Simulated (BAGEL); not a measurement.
**H2SO2 (SMILES O=[SH2]=O) at HF/6-31G(d) (density fitting with qzvpp-jkfit, spherical functions)**

What is the energy change on altering one bond length of H2SO2 at HF/6-31G* (density fitting with qzvpp-jkfit, spherical functions)? 

The calculation is run with BAGEL 1.2.2.

7 further runs of the same task are left out: 4 that didn't finish, 3 set aside as unsound or not needed.

## 1. The molecule

H2SO2: 5 atoms, total charge 0, spin state singlet. As SMILES, `O=[SH2]=O`. Geometry: relaxed at GFN2-xTB.

Bond lengths: O1–S2 1.425 Å, S2–O3 1.425 Å, S2–H4 1.399 Å, S2–H5 1.399 Å. Angles: O1–S2–O3 121.4°, O1–S2–H4 107.9°, O1–S2–H5 107.9°, O3–S2–H4 107.9°, O3–S2–H5 107.9°, H4–S2–H5 102.1°.

## 2. The energy at HF/6-31G(d) (density fitting with qzvpp-jkfit, spherical functions)

File job.json:

```json
{ "bagel": [

{
  "title": "molecule",
  "basis": "6-31gs.json",
  "df_basis": "qzvpp-jkfit",
  "angstrom": "true",
  "geometry": [
    { "atom": "O", "xyz": [      -0.986390,       0.275820,       1.043450 ] },
    { "atom": "S", "xyz": [       0.013430,      -0.014140,       0.070290 ] },
    { "atom": "O", "xyz": [       1.269430,      -0.576280,       0.440760 ] },
    { "atom": "H", "xyz": [      -0.558620,      -0.842170,      -0.901330 ] },
    { "atom": "H", "xyz": [       0.262150,       1.156770,      -0.653170 ] }
  ]
},

{
  "title": "hf"
},

{
  "title": "print",
  "file": "orbitals.molden",
  "orbitals": "true"
}

]}
```

The basis set 6-31G* is read from a file made from the Basis Set Exchange's data (not shown).

The run is started by

```sh
$ BAGEL_NUM_THREADS=1 BAGEL job.json > job.out
```

What it wrote:

```text
* using 1 threads per process

  ===============================================================
  ===============================================================

  *** Geometry ***

  { "atom" : "O", "xyz" : [     -1.864007,      0.521224,      1.971835 ] },
  { "atom" : "S", "xyz" : [      0.025379,     -0.026721,      0.132829 ] },
  { "atom" : "O", "xyz" : [      2.398875,     -1.089011,      0.832916 ] },
  { "atom" : "H", "xyz" : [     -1.055639,     -1.591471,     -1.703267 ] },
  { "atom" : "H", "xyz" : [      0.495392,      2.185978,     -1.234312 ] },

  Number of auxiliary basis functions:      318

  Since a DF basis is specified, we compute 2- and 3-index integrals:
    o Being stored without compression. Storage requirement is 0.006 GB

  Number of basis functions:       50
  Number of electrons      :       34

    * METHOD: MOLECULE                             0.08

  *** RHF ***

  === Nuclear Repulsion ===
   128.4534357219

      * DIIS with orbital gradients will be used.

  === RHF iteration (6-31gs.json) ===
      0       -547.93444740          0.04022343           0.02
      1       -548.08721733          0.03104511           0.01
      2       -548.26996510          0.00179351           0.01
      3       -548.27100087          0.00022100           0.01
      4       -548.27102457          0.00006727           0.01
      5       -548.27102675          0.00002471           0.01
      6       -548.27102715          0.00000839           0.01
      7       -548.27102720          0.00000238           0.01
      8       -548.27102720          0.00000097           0.01
      9       -548.27102720          0.00000021           0.01
     10       -548.27102720          0.00000006           0.01
     11       -548.27102720          0.00000001           0.01
     12       -548.27102720          0.00000001           0.01
    * SCF iteration converged.

    * Permanent dipole moment:
           (    0.286416,    -0.304470,     1.502365) a.u.

    * METHOD: HF                                   0.24

    * METHOD: PRINT                                0.01

  ===============================================================
```

Run time: 0.46 s. Hardware: 1 thread of Arm Neoverse V1, shared host.

## 3. The distorted shape

File hf.json:

```json
{ "bagel" : [

{
  "title" : "molecule",
  "basis" : "6-31gs.json",
  "df_basis" : "qzvpp-jkfit",
  "angstrom" : true,
  "geometry" : [
    { "atom" : "O", "xyz" : [      -1.486321,       0.420806,       1.530051 ] },
    { "atom" : "S", "xyz" : [       0.013430,      -0.014140,       0.070290 ] },
    { "atom" : "O", "xyz" : [       1.269430,      -0.576280,       0.440760 ] },
    { "atom" : "H", "xyz" : [      -0.558620,      -0.842170,      -0.901330 ] },
    { "atom" : "H", "xyz" : [       0.262150,       1.156770,      -0.653170 ] }
  ]
},

{
  "title" : "hf"
},

{
  "title" : "print",
  "file" : "orbitals.molden",
  "orbitals" : true
}

]}
```

The basis set 6-31G* is read from a file made from the Basis Set Exchange's data (not shown).

The run is started by

```sh
$ BAGEL_NUM_THREADS=1 BAGEL hf.json > hf.out
```

What it wrote:

```text
* using 1 threads per process

  ===============================================================
  ===============================================================

  *** Geometry ***

  { "atom" : "O", "xyz" : [     -2.808740,      0.795208,      2.891377 ] },
  { "atom" : "S", "xyz" : [      0.025379,     -0.026721,      0.132829 ] },
  { "atom" : "O", "xyz" : [      2.398875,     -1.089011,      0.832916 ] },
  { "atom" : "H", "xyz" : [     -1.055639,     -1.591471,     -1.703267 ] },
  { "atom" : "H", "xyz" : [      0.495392,      2.185978,     -1.234312 ] },

  Number of auxiliary basis functions:      318

  Since a DF basis is specified, we compute 2- and 3-index integrals:
    o Being stored without compression. Storage requirement is 0.006 GB

  Number of basis functions:       50
  Number of electrons      :       34

    * METHOD: MOLECULE                             0.08

  *** RHF ***

  === Nuclear Repulsion ===
   109.0352665521

      * DIIS with orbital gradients will be used.

  === RHF iteration (6-31gs.json) ===
      0       -547.45265690          0.04952612           0.01
      1       -545.40197693          0.09169754           0.01
      2       -547.98205902          0.01919178           0.01
      3       -548.08755030          0.00773042           0.01
      4       -548.11679773          0.00282466           0.01
      5       -548.12653735          0.00102352           0.01
      6       -548.12731608          0.00021906           0.01
      7       -548.12734903          0.00009253           0.01
      8       -548.12735432          0.00004195           0.01
      9       -548.12735667          0.00003197           0.01
     10       -548.12735848          0.00002573           0.01
     11       -548.12736011          0.00001767           0.01
     12       -548.12736135          0.00000701           0.01
     13       -548.12736146          0.00000269           0.01
     14       -548.12736147          0.00000116           0.01
     15       -548.12736148          0.00000038           0.01
     16       -548.12736148          0.00000019           0.01
     17       -548.12736148          0.00000011           0.01
     18       -548.12736148          0.00000008           0.01
     19       -548.12736148          0.00000006           0.01
     20       -548.12736148          0.00000004           0.01
     21       -548.12736148          0.00000002           0.01
     22       -548.12736148          0.00000001           0.01
    * SCF iteration converged.

    * Permanent dipole moment:
           (    0.311128,    -0.324448,     1.582369) a.u.

    * METHOD: HF                                   0.38

    * METHOD: PRINT                                0.01

  ===============================================================
```

It took 0.58 s on 1 thread of Arm Neoverse V1, shared host.

## 4. What came out

Level: HF/6-31G* (density fitting with qzvpp-jkfit, spherical functions).

| quantity | value |
| --- | --- |
| first shape: total energy | -548.27103 Eh |
| first shape: dipole moment | 3.96 D |
| first shape: HOMO energy | -12.96 eV |
| first shape: LUMO energy | 4.15 eV |
| first shape: HOMO–LUMO gap | 17.11 eV |
| distorted shape: total energy | -548.12736 Eh |
| distorted shape: dipole moment | 4.18 D |
| distorted shape: HOMO energy | -11.70 eV |
| distorted shape: LUMO energy | 2.19 eV |
| distorted shape: HOMO–LUMO gap | 13.89 eV |
| energy change with the O1–S2 bond stretched from 1.425 to 2.138 Å | 3.909 eV |

**Reading.** With the O1–S2 bond stretched from 1.425 to 2.138 Å the energy rises by 3.91 eV (377 kJ/mol). The first shape isn't relaxed at this level, so the change isn't measured from a minimum.
